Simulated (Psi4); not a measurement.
# HF (hydrogen fluoride) at B3LYP/def2-SVP (sweep point 2)

What is the vertical ionisation energy of HF (hydrogen fluoride) at B3LYP/def2-SVP (sweep point 2)? 

The calculation is run with Psi4 1.11.

### Step 1. Starting point

HF has 2 atoms, charge 0, and is taken as a singlet. SMILES: `F`. The shape is that of a PBE0-D4/def2-TZVP optimisation.

Bond lengths: F1–H2 0.920 Å.

### Step 2. A single-point energy at B3LYP/def2-SVP (sweep point 2)

Contents of input.dat:

```
memory 1600 mb

molecule {
  0 1
  F     -0.390000     0.144600    -0.196400
  H      0.390000    -0.144600     0.196400
  symmetry c1
}

set globals {
  basis                def2-SVP
  puream               true
  scf_type             pk
  dft_radial_points    99
  dft_spherical_points 590
}

e_tot, wfn = energy("b3lyp", return_wfn=True)
```

On the command line:

```sh
$ psi4 -i input.dat -o output.dat -n 1
```

output.dat:

```text
Psi4 1.11 release

   => Loading Basis Set <=

    Name: DEF2-SVP
    Role: ORBITAL
    Keyword: BASIS

         ---------------------------------------------------------
                                   SCF
                              RKS Reference
                        1 Threads,   1525 MiB Core
         ---------------------------------------------------------

  ==> Geometry <==

    Molecular point group: c1
    Full point group: C_inf_v

    Geometry (in Angstrom), charge = 0, multiplicity = 1:

       Center              X                  Y                   Z               Mass
    ------------   -----------------  -----------------  -----------------  -----------------
         F            0.000000000000    -0.000000000000    -0.046343560919    18.998403162730
         H           -0.000000000000     0.000000000000     0.873617568695     1.007825032230

  Running in c1 symmetry.

  Rotational constants: A = ************  B =     20.81232  C =     20.81232 [cm^-1]
  Rotational constants: A = ************  B = 623937.69066  C = 623937.69066 [MHz]
  Nuclear repulsion =    5.176952311050555

  Charge       = 0
  Multiplicity = 1
  Electrons    = 10
  Nalpha       = 5
  Nbeta        = 5

  ==> Algorithm <==

  SCF Algorithm Type is PK.
  DIIS enabled.
  MOM disabled.
  Fractional occupation disabled.
  Guess Type is SAD.
  Energy threshold   = 1.00e-06
  Density threshold  = 1.00e-06
  Integral threshold = 1.00e-12

  ==> Primary Basis <==

  Basis Set: DEF2-SVP
    Blend: DEF2-SVP
    Number of shells: 9
    Number of basis functions: 19
    Number of Cartesian functions: 20
    Spherical Harmonics?: true
    Max angular momentum: 2

  ==> DFT Potential <==

   => LibXC <=

    Version 7.1.2

   => Composite Functional: B3LYP <=

    B3LYP Hyb-GGA Exchange-Correlation Functional

    Deriv               =              1
    GGA                 =           TRUE
    Meta                =          FALSE

    Exchange Hybrid     =           TRUE
    MP2 Hybrid          =          FALSE

   => Exchange Functionals <=

    0.0800   Slater exchange
    0.7200         Becke 88

   => Exact (HF) Exchange <=

    0.2000               HF

   => Correlation Functionals <=

    0.1900   Vosko, Wilk & Nusair (VWN5_RPA)
    0.8100   Lee, Yang & Parr

   => LibXC Density Thresholds  <==

    XC_HYB_GGA_XC_B3LYP:  1.00E-15

   => Molecular Quadrature <=

    Radial Scheme          =       TREUTLER
    Pruning Scheme         =           NONE
    Nuclear Scheme         =       TREUTLER

    Blocking Scheme        =         OCTREE
    BS radius alpha        =              1
    Pruning alpha          =              1
    Radial Points          =             99
    Spherical Points       =            590
    Total Points           =         114063
    Total Blocks           =            913
    Max Points             =            256
    Max Functions          =             19
    Weights Tolerance      =       1.00E-15

  ==> Integral Setup <==

  Using in-core PK algorithm.
   Calculation information:
      Number of atoms:                   2
      Number of AO shells:               9
      Number of primitives:             17
      Number of atomic orbitals:        20
      Number of basis functions:        19

      Integral cutoff                 1.00e-12
      Number of threads:                 1

  Performing in-core PK
  Using 36290 doubles for integral storage.
  We computed 1035 shell quartets total.
  Whereas there are 1035 unique shell quartets.

  ==> DiskJK: Disk-Based J/K Matrices <==

    J tasked:                  Yes
    K tasked:                  Yes
    wK tasked:                  No
    Memory [MiB]:             1082
    Schwarz Cutoff:          1E-12

  Cached 100.0% of DFT collocation blocks in 0.060 [GiB].

  Minimum eigenvalue in the overlap matrix is 4.9013637106E-02.
  Reciprocal condition number of the overlap matrix is 1.6340503911E-02.
    Using symmetric orthogonalization.

  ==> Pre-Iterations <==

  SCF Guess: Superposition of Atomic Densities via on-the-fly atomic UHF (no occupation information).

   -------------------------
    Irrep   Nso     Nmo
   -------------------------
     A         19      19
   -------------------------
    Total      19      19
   -------------------------

  ==> Iterations <==

                        Total Energy        Delta E     RMS |[F,P]|

   @RKS iter SAD:  -100.13299091977345   -1.00133e+02   0.00000e+00
   @RKS iter   1:  -100.30102742108392   -1.68037e-01   2.11720e-02 ADIIS/DIIS
   @RKS iter   2:  -100.26689219351312    3.41352e-02   2.82035e-02 ADIIS/DIIS
   @RKS iter   3:  -100.35309460327603   -8.62024e-02   1.00357e-03 ADIIS/DIIS
   @RKS iter   4:  -100.35319970382839   -1.05101e-04   6.33577e-05 DIIS
   @RKS iter   5:  -100.35320009897930   -3.95151e-07   9.09091e-06 DIIS
   @RKS iter   6:  -100.35320010814486   -9.16556e-09   2.91758e-07 DIIS
  Energy and wave function converged.

  ==> Post-Iterations <==

   Electrons on quadrature grid:
      Ntotal   =    9.9999999942 ; deviation = -5.841e-09

    Orbital Energies [Eh]
    ---------------------

    Doubly Occupied:

       1A    -24.653410     2A     -1.153601     3A     -0.522641
       4A     -0.384761     5A     -0.384761

    Virtual:

       6A      0.044607     7A      0.574577     8A      1.125663
       9A      1.125663    10A      1.142878    11A      1.353639
      12A      1.464185    13A      1.464185    14A      2.282601
      15A      3.101618    16A      3.101618    17A      3.417471
      18A      3.417471    19A      4.244587

    Final Occupation by Irrep:
              A
    DOCC [     5 ]
    NA   [     5 ]
    NB   [     5 ]

  @RKS Final Energy:  -100.35320010814486

   => Energetics <=

    Nuclear Repulsion Energy =              5.1769523110505551
    One-Electron Energy =                -150.5731299858088050
    Two-Electron Energy =                  53.8159163020323348
    DFT Exchange-Correlation Energy =      -8.7729387354189292
    Empirical Dispersion Energy =           0.0000000000000000
    VV10 Nonlocal Energy =                  0.0000000000000000
    Total Energy =                       -100.3532001081448612

Computation Completed

Properties will be evaluated at   0.000000,   0.000000,   0.000000 [a0]

Properties computed using the SCF density matrix

 Multipole Moments:

 ------------------------------------------------------------------------------------
     Multipole            Electronic (a.u.)      Nuclear  (a.u.)        Total (a.u.)
 ------------------------------------------------------------------------------------

 L = 1.  Multiply by 2.5417464519 to convert [e a0] to [Debye]
 Dipole X            :         -0.0000000           -0.0000000           -0.0000000
 Dipole Y            :          0.0000000            0.0000000            0.0000000
 Dipole Z            :         -0.1374321            0.8627082            0.7252761
 Magnitude           :                                                    0.7252761

 ------------------------------------------------------------------------------------

	total time  =          1 seconds =       0.02 minutes

    Psi4 run time: 0:00:01.16
```

It took 2 s on 1 thread of Intel Xeon Platinum 8488C (Sapphire Rapids), shared host; peak memory 0.26 GiB.

### Step 3. The doublet cation

Contents of fh.dat:

```
memory 1600 MB

molecule {
  1 2
  F     -0.390000     0.144600    -0.196400
  H      0.390000    -0.144600     0.196400
  units angstrom
  symmetry c1
}

set basis def2-SVP
set reference uks
set puream true
set scf_type pk
set dft_radial_points 99
set dft_spherical_points 590
set maxiter 150

result, w = energy('b3lyp', return_wfn=True)
```

On the command line:

```sh
$ psi4 -i fh.dat -o fh.out -n 1
```

fh.out:

```text
Psi4 1.11 release

   => Loading Basis Set <=

    Name: DEF2-SVP
    Role: ORBITAL
    Keyword: BASIS

         ---------------------------------------------------------
                                   SCF
                              UKS Reference
                        1 Threads,   1525 MiB Core
         ---------------------------------------------------------

  ==> Geometry <==

    Molecular point group: c1
    Full point group: C_inf_v

    Geometry (in Angstrom), charge = 1, multiplicity = 2:

       Center              X                  Y                   Z               Mass
    ------------   -----------------  -----------------  -----------------  -----------------
         F            0.000000000000    -0.000000000000    -0.046343560919    18.998403162730
         H           -0.000000000000     0.000000000000     0.873617568695     1.007825032230

  Running in c1 symmetry.

  Rotational constants: A = ************  B =     20.81232  C =     20.81232 [cm^-1]
  Rotational constants: A = ************  B = 623937.69066  C = 623937.69066 [MHz]
  Nuclear repulsion =    5.176952311050555

  Charge       = 1
  Multiplicity = 2
  Electrons    = 9
  Nalpha       = 5
  Nbeta        = 4

  ==> Algorithm <==

  SCF Algorithm Type is PK.
  DIIS enabled.
  MOM disabled.
  Fractional occupation disabled.
  Guess Type is SAD.
  Energy threshold   = 1.00e-06
  Density threshold  = 1.00e-06
  Integral threshold = 1.00e-12

  ==> Primary Basis <==

  Basis Set: DEF2-SVP
    Blend: DEF2-SVP
    Number of shells: 9
    Number of basis functions: 19
    Number of Cartesian functions: 20
    Spherical Harmonics?: true
    Max angular momentum: 2

  ==> DFT Potential <==

   => LibXC <=

    Version 7.1.2

   => Composite Functional: B3LYP <=

    B3LYP Hyb-GGA Exchange-Correlation Functional

    Deriv               =              1
    GGA                 =           TRUE
    Meta                =          FALSE

    Exchange Hybrid     =           TRUE
    MP2 Hybrid          =          FALSE

   => Exchange Functionals <=

    0.0800   Slater exchange
    0.7200         Becke 88

   => Exact (HF) Exchange <=

    0.2000               HF

   => Correlation Functionals <=

    0.1900   Vosko, Wilk & Nusair (VWN5_RPA)
    0.8100   Lee, Yang & Parr

   => LibXC Density Thresholds  <==

    XC_HYB_GGA_XC_B3LYP:  1.00E-15

   => Molecular Quadrature <=

    Radial Scheme          =       TREUTLER
    Pruning Scheme         =           NONE
    Nuclear Scheme         =       TREUTLER

    Blocking Scheme        =         OCTREE
    BS radius alpha        =              1
    Pruning alpha          =              1
    Radial Points          =             99
    Spherical Points       =            590
    Total Points           =         114063
    Total Blocks           =            913
    Max Points             =            256
    Max Functions          =             19
    Weights Tolerance      =       1.00E-15

  ==> Integral Setup <==

  Using in-core PK algorithm.
   Calculation information:
      Number of atoms:                   2
      Number of AO shells:               9
      Number of primitives:             17
      Number of atomic orbitals:        20
      Number of basis functions:        19

      Integral cutoff                 1.00e-12
      Number of threads:                 1

  Performing in-core PK
  Using 36290 doubles for integral storage.
  We computed 1035 shell quartets total.
  Whereas there are 1035 unique shell quartets.

  ==> DiskJK: Disk-Based J/K Matrices <==

    J tasked:                  Yes
    K tasked:                  Yes
    wK tasked:                  No
    Memory [MiB]:             1082
    Schwarz Cutoff:          1E-12

  Cached 100.0% of DFT collocation blocks in 0.060 [GiB].

  Minimum eigenvalue in the overlap matrix is 4.9013637106E-02.
  Reciprocal condition number of the overlap matrix is 1.6340503911E-02.
    Using symmetric orthogonalization.

  ==> Pre-Iterations <==

  SCF Guess: Superposition of Atomic Densities via on-the-fly atomic UHF (no occupation information).

   -------------------------
    Irrep   Nso     Nmo
   -------------------------
     A         19      19
   -------------------------
    Total      19      19
   -------------------------

  ==> Iterations <==

                        Total Energy        Delta E     RMS |[F,P]|

   @UKS iter SAD:  -100.13299091977345   -1.00133e+02   0.00000e+00
   @UKS iter   1:   -99.74899109942868    3.84000e-01   1.24633e-02 DIIS/ADIIS
   @UKS iter   2:   -99.75840153069039   -9.41043e-03   9.42352e-03 DIIS/ADIIS
   @UKS iter   3:   -99.76838097424185   -9.97944e-03   1.28079e-03 DIIS/ADIIS
   @UKS iter   4:   -99.76858119425735   -2.00220e-04   1.73562e-04 DIIS/ADIIS
   @UKS iter   5:   -99.76858599518832   -4.80093e-06   2.83598e-05 DIIS
   @UKS iter   6:   -99.76858628950714   -2.94319e-07   4.30954e-06 DIIS
   @UKS iter   7:   -99.76858629727099   -7.76384e-09   4.61083e-07 DIIS
  Energy and wave function converged.

  ==> Post-Iterations <==

   Electrons on quadrature grid:
      Nalpha   =    4.9999999968 ; deviation = -3.212e-09
      Nbeta    =    3.9999999976 ; deviation = -2.421e-09
      Ntotal   =    8.9999999944 ; deviation = -5.633e-09

   @Spin Contamination Metric:   1.445265687E-03
   @S^2 Expected:                7.500000000E-01
   @S^2 Observed:                7.514452657E-01
   @S   Expected:                5.000000000E-01
   @S   Observed:                5.000000000E-01

    Orbital Energies [Eh]
    ---------------------

    Alpha Occupied:

       1A    -25.363385     2A     -1.804468     3A     -1.121036
       4A     -1.093078     5A     -0.999642

    Alpha Virtual:

       6A     -0.327223     7A      0.148479     8A      0.555123
       9A      0.606404    10A      0.647979    11A      0.851454
      12A      0.984899    13A      1.005062    14A      1.777498
      15A      2.440021    16A      2.440837    17A      2.778560
      18A      2.839332    19A      3.668249

    Beta Occupied:

       1A    -25.329488     2A     -1.717060     3A     -1.087721
       4A     -0.965492

    Beta Virtual:

       5A     -0.781222     6A     -0.318351     7A      0.152352
       8A      0.622311     9A      0.657813    10A      0.669951
      11A      0.881622    12A      1.003811    13A      1.004282
      14A      1.792736    15A      2.529158    16A      2.540696
      17A      2.852735    18A      2.861220    19A      3.699639

    Final Occupation by Irrep:
              A
    DOCC [     4 ]
    SOCC [     1 ]
    NA   [     5 ]
    NB   [     4 ]

  @UKS Final Energy:   -99.76858629727099

   => Energetics <=

    Nuclear Repulsion Energy =              5.1769523110505551
    One-Electron Energy =                -144.3844496585662966
    Two-Electron Energy =                  47.8359619992492924
    DFT Exchange-Correlation Energy =      -8.3970509490045266
    Empirical Dispersion Energy =           0.0000000000000000
    VV10 Nonlocal Energy =                  0.0000000000000000
    Total Energy =                        -99.7685862972709856

  UHF NO Occupations:
  HONO-2 :    3  A 1.9998336
  HONO-1 :    4  A 1.9995042
  HONO-0 :    5  A 1.0000000
  LUNO+0 :    6  A 0.0004958
  LUNO+1 :    7  A 0.0001664
  LUNO+2 :    8  A 0.0000605
  LUNO+3 :    9  A 0.0000000

Computation Completed

Properties will be evaluated at   0.000000,   0.000000,   0.000000 [a0]

Properties computed using the SCF density matrix

 Multipole Moments:

 ------------------------------------------------------------------------------------
     Multipole            Electronic (a.u.)      Nuclear  (a.u.)        Total (a.u.)
 ------------------------------------------------------------------------------------

 L = 1.  Multiply by 2.5417464519 to convert [e a0] to [Debye]
 Dipole X            :         -0.0000000           -0.0000000           -0.0000000
 Dipole Y            :          0.0000000            0.0000000            0.0000000
 Dipole Z            :          0.0545789            0.8627082            0.9172871
 Magnitude           :                                                    0.9172871

 ------------------------------------------------------------------------------------

	total time  =          2 seconds =       0.03 minutes

    Psi4 run time: 0:00:01.83
```

It took 2.7 s on 1 thread of Intel Xeon Platinum 8488C (Sapphire Rapids), shared host; peak memory 0.26 GiB.

### Step 4. Outcome

Level: B3LYP/def2-SVP (sweep point 2).

| quantity | value |
| --- | --- |
| singlet HF: total energy | -100.35320 Eh |
| singlet HF: dipole moment | 1.84 D |
| singlet HF: HOMO energy | -10.47 eV |
| singlet HF: LUMO energy | 1.21 eV |
| singlet HF: HOMO–LUMO gap | 11.68 eV |
| doublet cation: total energy | -99.76859 Eh |
| doublet cation: HOMO energy (highest over α and β) | -26.27 eV |
| doublet cation: LUMO energy (lowest over α and β) | -21.26 eV |
| doublet cation: ⟨S²⟩ | 0.751 |
| vertical ionisation energy (to the doublet cation) | 15.908 eV |

What this shows: Removing an electron at fixed nuclei costs 15.91 eV (367 kcal/mol). −ε(HOMO) before ionisation, 10.47 eV, is 5.44 eV below this ionisation energy.
